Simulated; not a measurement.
C3H5N can be A, `[C-]#[N+]CC`, or B, `CC1C=N1`.

Isolated molecules relaxed with PBE0-D4/def2-TZVP; ΔE leaves out vibrations. CCSD(T)/CBS adds triple-zeta CCSD(T) − MP2 to the extrapolated MP2 energy (def2 sets, frozen cores). DFT in def2-TZVPP. B3LYP here is the variant with VWN-RPA as its local correlation; programs differ in this.

A:

```xyz
9

C     0.942    1.497   -1.878
N     0.647    0.605   -1.190
C     0.273   -0.458   -0.332
C    -0.535    0.035    0.855
H    -0.302   -1.179   -0.919
H     1.184   -0.961    0.001
H    -1.450    0.526    0.523
H     0.043    0.746    1.447
H    -0.804   -0.810    1.492
```

B:

```xyz
9

C    -0.163   -0.082   -1.098
C    -0.037   -0.426    0.355
C     0.414    0.513    1.354
N    -0.828    0.394    1.372
H    -1.056   -0.542   -1.531
H    -0.236    0.998   -1.239
H     0.703   -0.442   -1.660
H     0.017   -1.490    0.583
H     1.186    1.077    1.865
```

Task: Which isomer does CCSD(T)/CBS put lower? Give the gap. (Estimate.)

Result: Computed: A, by 92.7 kJ/mol.

Task: Give E(B) − E(A) in kJ/mol with B3LYP-D4, HF/def2-TZVPP, B2PLYP, PBE0-D4, CCSD(T)/def2-SVP, CCSD(T)/def2-TZVPP, ωB97M-V. (An estimate is asked.)

Result: the program gave: B3LYP-D4 97.3, HF/def2-TZVPP 141.0, B2PLYP 97.5, PBE0-D4 76.5, CCSD(T)/def2-SVP 97.7, CCSD(T)/def2-TZVPP 95.9, ωB97M-V 95.0. None reverses the order clearly.

Task: Does the order hold for the free energy at 298.15 K (harmonic terms from PBE0-D4)? (An estimate is asked.)

Result: the program gave: Yes: G(B) − G(A) = +91.4 kJ/mol.

Largest T1 diagnostic: 0.012.

At CCSD(T), def2-SVP lies +5.0 kJ/mol from the extrapolated value and def2-TZVPP +3.3 kJ/mol. Leaving LDA and LC-ωPBE aside and taking each functional with its dispersion term where it has one, the values, not all of them listed here, spread over 40.3 kJ/mol, from PBE-D4 to BHLYP-D4. LDA lies −11.1 kJ/mol from PBE without D4.

Wall times of runs on species here (9 atoms): LC-wPBE/def2-TZVPP single point (2 runs), 1.2 to 2.3 s each; PBE-D4/def2-TZVPP single point (2 runs), 1.3 to 2.4 s each; CCSD(T)/def2-SVP single point (2 runs), 1.4 to 2.6 s each; B97M-V/def2-TZVPP single point (2 runs), 4.7 to 9 s each; PBE0-D4/def2-TZVP relaxation (2 runs), 6.5 to 18 s each; PBE0-D4/def2-TZVP vibrational analysis (2 runs), 50 to 97 s each. They ran on 2 to 4 threads of Arm Neoverse V1. The hosts were shared, so the times are rough. The program was a development build.
